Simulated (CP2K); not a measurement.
**PBE0/TZV2P-MOLOPT-PBE0-GTH (core potential) run of P2H4 (SMILES PP)**

What is the energy change on altering one bond length of P2H4 at PBE0/TZV2P-MOLOPT-PBE0-GTH (core potential)? 

The calculation is run with CP2K 2026.2.

2 further runs of the same task are left out: 2 set aside as unsound or not needed.

### Step 1. The molecule

P2H4: 6 atoms, total charge 0, spin state singlet. As SMILES, `PP`. The coordinates come from a PBE0-D4/def2-TZVP relaxation. This is one conformer, not always the lowest.

Bond lengths: P1–P2 2.227 Å, P1–H3 1.422 Å, P1–H4 1.422 Å, P2–H5 1.422 Å, P2–H6 1.422 Å. Angles: P1–P2–H5 93.6°, P1–P2–H6 93.6°, P2–P1–H3 93.6°, P2–P1–H4 93.6°, H5–P2–H6 92.0°, H3–P1–H4 92.0°.

### Step 2. The energy at PBE0/TZV2P-MOLOPT-PBE0-GTH (core potential)

The input, mol.inp:

```
&GLOBAL
  PROJECT_NAME mol
  RUN_TYPE ENERGY
  PRINT_LEVEL MEDIUM
&END GLOBAL

&FORCE_EVAL
  METHOD Quickstep
  &DFT
    BASIS_SET_FILE_NAME BASIS_MOLOPT_UZH
    BASIS_SET_FILE_NAME BASIS_ADMM_UZH
    POTENTIAL_FILE_NAME POTENTIAL_UZH
    &QS
      METHOD GPW
      EPS_DEFAULT 1.0E-10
    &END QS
    &MGRID
      CUTOFF 400
      REL_CUTOFF 50
      NGRIDS 4
    &END MGRID
    &POISSON
      PERIODIC NONE
      POISSON_SOLVER MULTIPOLE
    &END POISSON
    &SCF
      SCF_GUESS ATOMIC
      EPS_SCF 1.0E-06
      MAX_SCF 100
      ADDED_MOS 3
      &DIAGONALIZATION
        ALGORITHM STANDARD
      &END DIAGONALIZATION
      &MIXING
        METHOD DIRECT_P_MIXING
        ALPHA 0.4
      &END MIXING
    &END SCF
    &XC
      &XC_FUNCTIONAL
        &PBE
          SCALE_X 0.75
          SCALE_C 1.0
        &END PBE
      &END XC_FUNCTIONAL
      &HF
        FRACTION 0.25
        &SCREENING
          EPS_SCHWARZ 1.0E-09
        &END SCREENING
        &MEMORY
          MAX_MEMORY 1050
        &END MEMORY
      &END HF
    &END XC
    &AUXILIARY_DENSITY_MATRIX_METHOD
      ADMM_TYPE ADMMS
      EXCH_CORRECTION_FUNC PBEX
    &END AUXILIARY_DENSITY_MATRIX_METHOD
    &PRINT
      &MOMENTS
        PERIODIC F
        REFERENCE COM
        MAX_MOMENT 1
      &END MOMENTS
      &MO ON
        ENERGIES T
        OCCUPATION_NUMBERS T
        NDIGITS 6
        &EACH
          QS_SCF 0
        &END EACH
        ADD_LAST NUMERIC
      &END MO
      &HIRSHFELD OFF
      &END HIRSHFELD
    &END PRINT
  &END DFT
  &SUBSYS
    &CELL
      ABC 8.1 10 9.2
      PERIODIC NONE
    &END CELL
    &COORD
      P      0.365100    -1.048800    -0.082300
      P     -0.365200     1.049100     0.078100
      H     -0.497000    -1.521600     0.945000
      H     -0.572100    -1.392900    -1.094900
      H      0.502800     1.524600    -0.942900
      H      0.566400     1.389600     1.097000
    &END COORD
    &TOPOLOGY
      &CENTER_COORDINATES
      &END CENTER_COORDINATES
    &END TOPOLOGY
    &KIND P
      BASIS_SET ORB TZV2P-MOLOPT-PBE0-GTH-q5
      BASIS_SET AUX_FIT admm-tzp-q5
      POTENTIAL GTH-PBE0-q5
    &END KIND
    &KIND H
      BASIS_SET ORB TZV2P-MOLOPT-PBE0-GTH-q1
      BASIS_SET AUX_FIT admm-tzp-q1
      POTENTIAL GTH-PBE0-q1
    &END KIND
  &END SUBSYS
&END FORCE_EVAL
```

On the command line:

```
OMP_NUM_THREADS=1 cp2k.psmp -i mol.inp > mol.out 2>&1
```

Log:

```text
CP2K| version string:                                       CP2K version 2026.2
[...]
 GLOBAL| Method name                                                        CP2K
[...]
 GLOBAL| Run type                                                         ENERGY
[...]
 DFT| Spin restricted Kohn-Sham (RKS) calculation                            RKS
 DFT| Multiplicity                                                             1
[...]
 DFT| Charge                                                                   0
[...]
 FUNCTIONAL| PBE:
 QS| Method:                                                                 GPW
[...]
 QS| Density cutoff [a.u.]:                                                200.0
[...]
 QS| Relative density cutoff [a.u.]:                                        25.0
[...]
                             - Atoms:                                          6
[...]
                             - Spherical basis functions:                    114
[...]
 Number of electrons:                                                         14
[...]
     1 P_Mix/Diag. 0.40E+00    2.4     2.03205208       -14.2888795168 -1.43E+01
[...]
    14 DIIS/Diag.  0.95E-06    2.0     0.00000095       -15.5499503865 -5.30E-12
  *** SCF run converged in    14 steps ***
[...]
  Overlap energy of the core charge distribution:               0.00000003282339
  Self energy of the core charge distribution:                -39.88713472979768
  Core Hamiltonian energy:                                      9.07018142707169
  Hartree energy:                                              19.99506759661632
  Exchange-correlation energy:                                 -3.65228869473242
  Hartree-Fock Exchange energy:                                -1.07577601849514
  Total energy:                                               -15.54995038651385
[...]
                     Mulliken Population Analysis
 #  Atom  Element  Kind  Atomic population                           Net charge
       1     P        1          5.011253                             -0.011253
       2     P        1          5.011232                             -0.011232
       3     H        2          0.994403                              0.005597
       4     H        2          0.994352                              0.005648
       5     H        2          0.994443                              0.005557
       6     H        2          0.994318                              0.005682
 # Total charge                             14.000000                 -0.000000
[...]
  Dipole moment [Debye]
    X=  0.1952260E-03 Y= -0.1732891E-03 Z=  0.3774968E-02  Total=      0.0037840
 ENERGY| Total FORCE_EVAL ( QS ) energy [hartree]            -15.549950386513851
[...]
```

Run time: 32 s. Hardware: 1 thread of Arm Neoverse V1, shared host; peak memory 0.76 GiB.

### Step 3. The distorted shape

The input, molecule.xyz:

```xyz
6

P      0.505674    -0.997187     0.069583
P     -0.224626     1.100713     0.229983
H     -0.356426    -1.469987     1.096883
H     -0.572100    -1.392900    -1.094900
H      0.643374     1.576213    -0.791017
H      0.706974     1.441213     1.248883
```

The input, molecule.inp:

```
&GLOBAL
    PROJECT_NAME molecule
    RUN_TYPE ENERGY
    PRINT_LEVEL MEDIUM
&END

&FORCE_EVAL
    METHOD QUICKSTEP
    &DFT
        BASIS_SET_FILE_NAME BASIS_MOLOPT_UZH
        BASIS_SET_FILE_NAME BASIS_ADMM_UZH
        POTENTIAL_FILE_NAME POTENTIAL_UZH
        &QS
            METHOD GPW
            EPS_DEFAULT 1.0E-10
        &END
        &MGRID
            CUTOFF 400
            REL_CUTOFF 50
            NGRIDS 4
        &END
        &POISSON
            PERIODIC NONE
            POISSON_SOLVER MULTIPOLE
        &END
        &SCF
            SCF_GUESS ATOMIC
            EPS_SCF 1.0E-06
            MAX_SCF 100
            ADDED_MOS 5
            &DIAGONALIZATION
                ALGORITHM STANDARD
            &END
            &MIXING
                METHOD DIRECT_P_MIXING
                ALPHA 0.4
            &END
        &END
        &XC
            &XC_FUNCTIONAL
                &PBE
                    SCALE_X 0.75
                    SCALE_C 1.0
                &END
            &END
            &HF
                FRACTION 0.25
                &SCREENING
                    EPS_SCHWARZ 1.0E-09
                &END
                &MEMORY
                    MAX_MEMORY 1050
                &END
            &END
        &END
        &AUXILIARY_DENSITY_MATRIX_METHOD
            ADMM_TYPE ADMMS
            EXCH_CORRECTION_FUNC PBEX
        &END
        &PRINT
            &MOMENTS
                PERIODIC F
                REFERENCE COM
                MAX_MOMENT 1
            &END
            &MO ON
                ENERGIES T
                OCCUPATION_NUMBERS T
                NDIGITS 6
                &EACH
                    QS_SCF 0
                &END
                ADD_LAST NUMERIC
            &END
            &HIRSHFELD OFF
            &END
        &END
    &END
    &SUBSYS
        &CELL
            ABC 8.3 10 9.3
            PERIODIC NONE
        &END
        &TOPOLOGY
            COORD_FILE_NAME molecule.xyz
            COORD_FILE_FORMAT XYZ
            &CENTER_COORDINATES
            &END
        &END
        &KIND P
            BASIS_SET ORB TZV2P-MOLOPT-PBE0-GTH-q5
            BASIS_SET AUX_FIT admm-tzp-q5
            POTENTIAL GTH-PBE0-q5
        &END
        &KIND H
            BASIS_SET ORB TZV2P-MOLOPT-PBE0-GTH-q1
            BASIS_SET AUX_FIT admm-tzp-q1
            POTENTIAL GTH-PBE0-q1
        &END
    &END
&END
```

On the command line:

```
OMP_NUM_THREADS=1 cp2k.psmp molecule.inp > molecule.out
```

Log:

```text
CP2K| version string:                                       CP2K version 2026.2
[...]
 GLOBAL| Method name                                                        CP2K
[...]
 GLOBAL| Run type                                                         ENERGY
[...]
 DFT| Spin restricted Kohn-Sham (RKS) calculation                            RKS
 DFT| Multiplicity                                                             1
[...]
 DFT| Charge                                                                   0
[...]
 FUNCTIONAL| PBE:
 QS| Method:                                                                 GPW
[...]
 QS| Density cutoff [a.u.]:                                                200.0
[...]
 QS| Relative density cutoff [a.u.]:                                        25.0
[...]
                             - Atoms:                                          6
[...]
                             - Spherical basis functions:                    114
[...]
 Number of electrons:                                                         14
[...]
     1 P_Mix/Diag. 0.40E+00    2.3     2.18965873       -14.3228541853 -1.43E+01
[...]
    14 DIIS/Diag.  0.50E-06    1.9     0.00000075       -15.5369914888 -4.81E-12
  *** SCF run converged in    14 steps ***
[...]
  Overlap energy of the core charge distribution:               0.00000002464762
  Self energy of the core charge distribution:                -39.88713472979768
  Core Hamiltonian energy:                                      8.95066709139117
  Hartree energy:                                              20.08028775205291
  Exchange-correlation energy:                                 -3.61777989862860
  Hartree-Fock Exchange energy:                                -1.06303172848180
  Total energy:                                               -15.53699148881638
[...]
                     Mulliken Population Analysis
 #  Atom  Element  Kind  Atomic population                           Net charge
       1     P        1          5.034539                             -0.034539
       2     P        1          5.001321                             -0.001321
       3     H        2          0.989057                              0.010943
       4     H        2          0.986236                              0.013764
       5     H        2          0.993717                              0.006283
       6     H        2          0.995129                              0.004871
 # Total charge                             14.000000                  0.000000
[...]
  Dipole moment [Debye]
    X=  0.1099791E+00 Y=  0.8340882E-01 Z=  0.1623124E+00  Total=      0.2130675
 ENERGY| Total FORCE_EVAL ( QS ) energy [hartree]            -15.536991488816376
[...]
```

Wall time 28 s (1 thread of Arm Neoverse V1, shared host); peak memory 0.76 GiB.

### Step 4. Summary of results

At PBE0/TZV2P-MOLOPT-PBE0-GTH (core potential):

| quantity | value |
| --- | --- |
| first shape: total energy | -15.54995 Eh |
| first shape: dipole moment | 0.00 D |
| first shape: HOMO energy | -6.82 eV |
| first shape: LUMO energy | -0.03 eV |
| first shape: HOMO–LUMO gap | 6.80 eV |
| distorted shape: total energy | -15.53699 Eh |
| distorted shape: dipole moment | 0.21 D |
| distorted shape: HOMO energy | -6.87 eV |
| distorted shape: LUMO energy | -0.04 eV |
| distorted shape: HOMO–LUMO gap | 6.82 eV |
| energy change with the P1–H4 bond stretched from 1.422 to 1.635 Å | 0.353 eV |

In words: With the P1–H4 bond stretched from 1.422 to 1.635 Å the energy rises by 0.35 eV (34.0 kJ/mol).
